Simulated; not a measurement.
Geometry (Å), basis def2-TZVPD:
```xyz
8

O      0.00100     0.01389     1.14711
C      0.00925     1.12452     0.24677
C     -0.00831    -1.06236     0.31732
C      0.00562     0.80062    -1.07178
C     -0.00609    -0.66132    -0.98414
H      0.01720     2.05953     0.79186
H     -0.01571    -2.02796     0.80476
H     -0.01229    -1.35151    -1.82256
```

Output of a run of the program:

```
WARN dft: RAYON_NUM_THREADS=4 ignored (pool sized by the plan → 4); use --threads N
Functional definition: PBE-QIDH
integrals: 0.42 GiB planned
1416 factors; integrals over basis functions are off by at most 1.1e-3 eV
mean field: 1.23 GiB planned
mean field evaluation 1: about -6223.0559 eV, gradient 3.6e1 eV
mean field evaluation 2: about -6223.1635 eV, gradient 3.6e1 eV
mean field evaluation 4: about -6226.6084 eV, gradient 4.5e0 eV
mean field evaluation 8: about -6226.6735 eV, gradient 5.7e-1 eV
mean field evaluation 16: about -6226.6748 eV, gradient 4.4e-4 eV
mean field -6226.67475333 eV, -228.8260765930 hartree, gradient 8.8e-6 eV, S^2 0.000000; 0 other end points of the search recorded, 0 dependent functions left out
5 core orbitals not correlated
reference -6226.67476753 eV, -228.8260771151 hartree; 13, 13 occupied and 197, 197 virtual orbitals, 1416 factors
second order -27.11324869 eV of doubles, -0.00000000 eV of singles
Total energy: -6235.71251710 eV, -229.1582082856 hartree
```

### Question
Write an input that produces this run.

### Answer
This is not unique; one that fits is 
Input:
```yaml
crystal:
  periodic: [false, false, false]
  atoms:
    - {symbol: O, position_ang: [0.00099809, 0.01389308, 1.14711140]}
    - {symbol: C, position_ang: [0.00924645, 1.12452499, 0.24677396]}
    - {symbol: C, position_ang: [-0.00831003, -1.06235820, 0.31731738]}
    - {symbol: C, position_ang: [0.00561935, 0.80061591, -1.07178213]}
    - {symbol: C, position_ang: [-0.00608590, -0.66131746, -0.98413576]}
    - {symbol: H, position_ang: [0.01719716, 2.05952955, 0.79186404]}
    - {symbol: H, position_ang: [-0.01570943, -2.02795876, 0.80476096]}
    - {symbol: H, position_ang: [-0.01229172, -1.35150690, -1.82255693]}
basis:
  gaussian:
    orbitals: def2-TZVPD
hamiltonian:
  xc: {name: PBE-QIDH}
total_charge: -1
magnetization: {spin_polarized: false}
correlation: {electrons: outside_noble_gas}
```
